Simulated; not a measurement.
# H2ClO (doublet): trial inputs and their diagnosis at distance Cl1–H2 along a hydrogen transfer = 1.437 Å

2 inputs are run for H2ClO (doublet) as typed; the log has to tell whether the result can be used and what must change.

The runs use an electronic-structure code, Gaussian basis; the settings change from run to run.

### 1 The system

The geometry derives from fragments relaxed apart (PBE0/def2-TZVP) and kept rigid, so it is no stationary point. A hydrogen atom is moved between rigid fragments.

4 atoms, charge 0, spin multiplicity 2.

Atoms are counted from 1 here; the program's logs count them from 0.

Bond lengths: Cl1–H2 1.437 Å, H2–O3 1.109 Å, O3–H4 0.973 Å. Angles: Cl1–H2–O3 180.0°, H2–O3–H4 105.0°.

Coordinates:

```xyz
4

Cl   -0.8417    0.0177    0.0000
H     0.5953    0.0177    0.0000
O     1.7043    0.0177    0.0000
H     1.9562   -0.9222    0.0000
```

### 2 Attempt 1

Contents of in.yaml:

```yaml
crystal:
  periodic: [false, false, false]
  atoms:
    - {symbol: Cl, position_ang: [-0.841676, 0.017719, 0.000000]}
    - {symbol: H, position_ang: [0.595324, 0.017719, 0.000000]}
    - {symbol: O, position_ang: [1.704324, 0.017719, 0.000000]}
    - {symbol: H, position_ang: [1.956183, -0.922231, 0.000000]}
basis:
  gaussian: {orbitals: cc-pVDZ}
magnetization: {spin_polarized: false, initial_magnetization: 1}
correlation: {method: fic_mrcisd_q, electrons: outside_noble_gas}
output: {forces: true}
```

Launch:

```console
> dft run in.yaml --threads 1 --pin off --events-out ev --progress --plain --max-ram 2393MiB
```

The log of the run:

```text
Error: this correlation method needs an active space: name one as the reference
```

It took 0.03 s on 1 thread of Arm Neoverse V2, shared host.

**Diagnosis.** The run was refused. This method needs an active space and has none. Cure: add an active_space block.

### 3 Attempt 2

Contents of in.yaml:

```yaml
crystal:
  periodic: [false, false, false]
  atoms:
    - {symbol: Cl, position_ang: [-0.841676, 0.017719, 0.000000]}
    - {symbol: H, position_ang: [0.595324, 0.017719, 0.000000]}
    - {symbol: O, position_ang: [1.704324, 0.017719, 0.000000]}
    - {symbol: H, position_ang: [1.956183, -0.922231, 0.000000]}
basis:
  gaussian: {orbitals: cc-pVDZ}
correlation: {active_space: {window: {electrons: 3, orbitals: 3}}}
magnetization: {spin_polarized: true, initial_magnetization: 1}
```

The command is unchanged.

The log of the run:

```text
Error: invalid value for `correlation.active_space`: it starts from restricted Hartree–Fock orbitals; set hamiltonian.xc: hf without magnetization.spin_polarized
```

It took 0.03 s on 1 thread of Arm Neoverse V2, shared host.

**Diagnosis.** The run was refused. An active space is asked on unrestricted orbitals. Fix: drop spin_polarized: true.

### 4 How the runs ended

```csv
attempt,level,ended,cause,time
1,'fic_mrcisd_q'/cc-pVDZ,refused,this method needs an active space and has none,0.03 s
2,"CASSCF(3,3)/cc-pVDZ",refused,an active space is asked on unrestricted orbitals,0.03 s
```

2 refused.
